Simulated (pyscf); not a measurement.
Elementary routes open to H₃C–SnH₃ + ammonia (NH₃) in the gas phase (singlet surface):
A. methane (CH₄) + H₂N–SnH₃ (C–Sn, H–N broken; C–H, N–Sn formed)
B. H₃C–SnH: [singlet] + hydrogen (H₂) + ammonia (NH₃) (H–Sn, H–Sn, H–N broken; H–H, H–N formed)
C. H₃C–SnH₂–NH₂ + hydrogen (H₂) (H–Sn, H–N broken; N–Sn, H–H formed)

PySCF, gas phase, ωB97X-D3(BJ)/def2-SVP geometries.

Problem. Rank the routes by free-energy barrier at 1200 K, lowest first, for ωB97M-D3(BJ)/def2-TZVP energies (ideal gas, 1 atm, RRHO with modes under 100 cm⁻¹ raised to 100, one conformer, R ln 2 for chiral ones without a mode under 150 cm⁻¹).

Solution. B (3.28 eV), C (3.34 eV), A (3.53 eV)

Route B is the fastest of these, ahead of the next by 0.06 eV. The most stable products are those of B (ΔG = -0.77 eV), so kinetics and thermodynamics agree. At 298 K B is still the fastest. A: On the reactant side the descent ends in a complex (not fully relaxed), 0.18 eV under the separated species and 2.17 eV under the saddle at ωB97X-D3(BJ)/def2-TZVP. B: On the product side the descent ends in a bound adduct (not fully relaxed), 0.37 eV under the separated species and 0.90 eV under the saddle at ωB97X-D3(BJ)/def2-TZVP. C: On the reactant side the descent ends in a complex (not fully relaxed), 0.18 eV under the separated species and 1.90 eV under the saddle at ωB97X-D3(BJ)/def2-TZVP. Only these routes are compared; each barrier is that of the saddle found, and lower ones may exist. Elements past Kr carry the def2 core potentials, without spin-orbit coupling.
